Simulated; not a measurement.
System: rock-salt RbI. Method: PBE0 (PAW).

Numerical settings: plane-wave cutoff 460 eV, 6×6×6 k mesh, Fermi–Dirac smearing 0.01 eV, scalar-relativistic PAW data made under PBE.

On both sides of the equilibrium volume: at 50.223 Å³/atom the pressure is 0.27 GPa and the direct gap at Γ 5.548 eV; at 52.798 Å³/atom they are -0.23 GPa and 5.438 eV. The fitted bulk modulus is 9.9 GPa.

**Question.** Work out the volume deformation potential of this gap and its pressure coefficient, in two ways.

**Answer.** a_V = dE_g/d ln V = (5.438 − 5.548)/ln(52.798/50.223) = -2.20 eV. Since dP = −B d ln V, dE_g/dP = −a_V/B = 222 meV/GPa. Straight from the pressures: (5.548 − 5.438)/(0.27 − (-0.23)) = 220 meV/GPa. At this level and over this range the gap at Γ widens under pressure.

Spin–orbit coupling is not included; with these elements it can move the gap by several tenths of an eV or more.

The program is a code for electronic structure.
